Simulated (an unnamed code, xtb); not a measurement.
Breaking the Li1–Li2 bond in Li2 (multiplicity 1 held). Energies count from the point at 2.722 Å.


R- and RO- levels are restricted; in cc, def2 and unpolarised 6-31G sets they are followed outwards from rest. Unrestricted levels (U-) break spin symmetry where that is lower. Curves can end on different states.

Correlated levels freeze the cores.

Programs: unnamed code (Gaussian orbitals); xtb for the GFN methods.  The GFN methods have no spin term and hold the electronic entropy of 300 K.

Problem. One of these levels gives 325.1 kJ/mol for the energy at R = 10.888 Å. Which one is it?
A. U-SCS-MP2/cc-pVTZ
B. GFN2-xTB
C. U-MP2/cc-pVTZ
D. R-MP2/cc-pVTZ

Solution. B, GFN2-xTB. The others give 87.4 (R-MP2/cc-pVTZ), 58.6 (U-MP2/cc-pVTZ), 66.4 (U-SCS-MP2/cc-pVTZ)

Doubts at one or more of the structures used: a restricted determinant that unrestricted orbitals would lower (R-MP2/cc-pVTZ); a spin-contaminated determinant (U-MP2/cc-pVTZ, U-SCS-MP2/cc-pVTZ).

The unnamed code is an electronic-structure program.
